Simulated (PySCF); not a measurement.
Molecule: SMILES C=C(F)Cl, C2H2ClF.

Atom-mapped SMILES (the numbers label the heavy atoms): `[CH2:1]=[C:2]([F:3])[Cl:4]` (H(Xn): hydrogen on atom n). Ha(C1) is cis to F3; Hb(C1) is trans to F3.

Spin–spin couplings on one PBE0-D3(BJ)/def2-SVP geometry, PySCF 2.14.0 with density-fitted response routines, gas phase, non-relativistic, equivalent pairs averaged; isotopes ¹³C, ¹⁹F, ¹H; basis pcJ-1.

Question: How do the couplings (Hz) change with the functional? Times are CPU seconds on shared hosts with different chips, so compare them loosely; the GGAs took longer than the global hybrids here, which isn't the general rule, and the cause wasn't traced.

Answer: 
```
functional  functions  ¹J(C2,F3)  ¹J(C1,Hb(C1))  ¹J(C1,Ha(C1))  ¹J(C1,C2)  ²J(C1,F3)  ²J(C2,Hb(C1))  ³J(F3,Hb(C1))  core-s
       LDA        132     -410.0          141.5          136.4       89.6        9.3            5.3           33.8     6.5
       PBE        132     -424.6          166.9          161.1      104.5       16.9            4.6           34.9     9.6
       KT2        132     -435.0          180.3          173.4       90.2        9.3            5.7           36.1     9.7
     B3LYP        132     -399.2          182.0          175.7      114.6       24.0            3.2           34.4     7.8
      PBE0        132     -395.3          172.2          166.4      112.4       25.3            1.0           31.9     8.5
     B97-2        132     -382.1          165.5          160.0      110.1       20.5            2.1           32.1     8.3
 BHandHLYP        132     -367.9          196.0          189.5      133.1       43.6           -3.1           29.8     8.8
 CAM-B3LYP        132     -385.0          179.1          172.8      114.7       26.8            2.2           32.3      10
``` Left out for a near triplet instability: HF/pcJ-1.

Hardware used for the timed runs behind this: one thread of Arm Neoverse V1 or Intel Xeon Platinum 8259CL. The machines were shared with other jobs.
